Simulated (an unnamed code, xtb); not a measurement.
## Two isomers of C4H10O2

Structure X: `CC(C)C(O)O`, a singlet. Structure Y: `CCC(C)(O)O`, a singlet. Both are isolated molecules in the gas phase, relaxed with PBE-D3(BJ)/def2-SVP; the shapes shown needn't be the lowest conformers.

X (Å):

```
atom    x (Å)    y (Å)    z (Å)
   C  -1.9887  -1.7326   0.9435
   C  -1.6932  -0.4981   0.0829
   C  -0.1938  -0.2064  -0.0117
   C  -2.3041  -0.6376  -1.3244
   O  -1.7712  -1.7184  -2.0609
   O  -3.7027  -0.7507  -1.1686
   H  -3.0755  -1.9407   0.9783
   H  -1.4714  -2.6350   0.5483
   H  -1.6238  -1.5894   1.9799
   H  -2.2070   0.3733   0.5446
   H   0.3239  -1.0290  -0.5463
   H   0.2596  -0.1045   0.9945
   H   0.0059   0.7302  -0.5716
   H  -2.0366   0.2602  -1.9331
   H  -1.9218  -2.5193  -1.5199
   H  -4.0665  -0.8736  -2.0656
```

Y (Å):

```
atom    x (Å)    y (Å)    z (Å)
   C   0.7461  -1.1820  -3.2564
   C   1.0657  -1.0014  -1.7752
   C  -0.1661  -0.7941  -0.8744
   C  -0.9519   0.4788  -1.1898
   O  -1.0935  -1.8638  -1.0125
   O   0.3521  -0.7571   0.4470
   H   0.3403  -0.2543  -3.7087
   H   1.6517  -1.4608  -3.8304
   H  -0.0124  -1.9784  -3.3947
   H   1.5925  -1.8968  -1.3769
   H   1.7595  -0.1505  -1.6124
   H  -1.8178   0.5568  -0.5011
   H  -1.3501   0.4628  -2.2222
   H  -0.3062   1.3679  -1.0617
   H  -0.5973  -2.6748  -0.7862
   H  -0.4145  -0.6060   1.0330
```

Runs give these differences E(Y) − E(X): GFN2-xTB −2.4 kcal/mol; HF/STO-3G −3.5 kcal/mol (at GFN2-xTB geometries); r2SCAN-D4/def2-SVP −3.4 kcal/mol (at GFN2-xTB geometries).

Q: Estimate E(Y) − E(X) at the level CCSD(T)/def2-SVP + ΔMP2/def2-TZVPP.

A: Calculated at CCSD(T)/def2-SVP + ΔMP2/def2-TZVPP: E(Y) − E(X) = −3.2 kcal/mol, so structure Y lies lower.

Level by level:

```csv
level,geometry,E(Y) − E(X) (kcal/mol),departure from the last row (kcal/mol),"job, with rough time for the two"
GFN2-xTB,GFN2-xTB,−2.4,+0.8,optimisation
HF/STO-3G,GFN2-xTB,−3.5,−0.4,"single point, 0.4 s"
r2SCAN-D4/def2-SVP,GFN2-xTB,−3.4,−0.2,"single point, 5.7 s"
PBE-D3(BJ)/def2-SVP,PBE-D3(BJ)/def2-SVP,−2.9,+0.2,"optimisation, 29 s"
HF/def2-SVP,PBE-D3(BJ)/def2-SVP,−3.2,−0.1,part of the CCSD(T) run
MP2/def2-SVP,PBE-D3(BJ)/def2-SVP,−3.4,−0.2,part of the CCSD(T) run
CCSD(T)/def2-SVP,PBE-D3(BJ)/def2-SVP,−3.4,−0.2,single point
CCSD(T)/def2-SVP + ΔMP2/def2-TZVPP,PBE-D3(BJ)/def2-SVP,−3.2,,"single point, 2 min"
```

As drawn, both hold the same kinds of bond in the same numbers.

The levels shown agree on the order. The largest departure from CCSD(T)/def2-SVP + ΔMP2/def2-TZVPP is that of GFN2-xTB, 0.8 kcal/mol. The last row adds to CCSD(T) the change of the MP2 difference between the two basis sets, here +0.2 kcal/mol.

With harmonic frequencies from PBE-D3(BJ)/def2-SVP (ideal gas, rigid rotor, one conformer each, 298.15 K, 1 atm): on the last row, ΔE + ΔZPE = −3.6, ΔH = −3.6, ΔG = −3.5 kcal/mol.

The correlated steps freeze 6 core orbitals. Run with the unnamed code, xtb 6.7.1; the last row on 2 threads of Arm Neoverse V2 on a shared host.
